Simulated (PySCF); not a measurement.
Q: What does the GFN2-xTB structure of 2-methyl-3-butenenitrile (`C=C[C@H](C#N)C`) look like in three dimensions?

A: 
```
atom  x, y, z in Å
C1     1.9709   -0.7238    0.0323
C2     0.9059   -0.0776    0.4645
C3    -0.2798    0.2632   -0.3989
C4    -1.5529   -0.4181    0.1232
C5    -0.4593    1.6988   -0.3894
N6    -0.5996    2.8327   -0.3590
H7     2.0675   -1.0482   -0.9914
H8     2.7936   -0.9582    0.6854
H9     0.8271    0.2430    1.4946
H10   -0.0906   -0.0480   -1.4333
H11   -1.7617   -0.1044    1.1439
H12   -2.4063   -0.1615   -0.5005
H13   -1.4193   -1.4973    0.1109
```

Any rigid rotation of these coordinates is as good. Atoms count from 1 in this order. Of the pairs four or more bonds apart, H7···H10 is among the closest relative to their van der Waals radii: 2.42 Å, 101 % of the sum of Bondi's values. The C–C distances run from 1.319 Å (C1=C2, drawn double) to 1.535 Å (C3–C4, drawn single), a spread of 0.216 Å.

Bonds between heavy atoms (Å): C1=C2 1.319, C2–C3 1.506, C3–C4 1.535, C3–C5 1.447, C5≡N6 1.143.

The geometry is computed with GFN2-xTB (gas phase).

Point group: C1 (no symmetry element, even within 0.4 Å). GFN2-xTB frequencies: not computed here. The numbers are those of one conformer (C1–C2–C3–C4 118°).

Run time: the B3LYP/pcJ-1 indirect spin-spin coupling run behind this (13 atoms in its input) took 29 s (wall time) on one thread (processor not recorded).
